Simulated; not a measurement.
Rock-salt SrTe

The numbers are results of dielectric-dependent PBE hybrid (plane waves, PAW), not measurements.

Settings: plane-wave cutoff 460 eV, 8×8×8 k mesh, Fermi–Dirac smearing 0.01 eV, scalar-relativistic PAW data made under PBE.

Cell: measured lattice: a = 6.640 Å, b = 6.640 Å, c = 6.640 Å, α = 90.00°, β = 90.00°, γ = 90.00°.

```json
{
  "band_gap": "2.59 eV (on the SCF k mesh)",
  "smallest_direct_gap_on_the_k_points_sampled": "3.41 eV",
  "Γ–Γ gap": "3.86 eV"
}
```

Note: cell and atoms aren't relaxed at this level (pressure 1.0 GPa).

Spin–orbit coupling is not included; with these elements it can move the gap by several tenths of an eV or more.

The computed numbers hold no vibrational or temperature effects.

The program is a quantum-chemistry and plane-wave code.
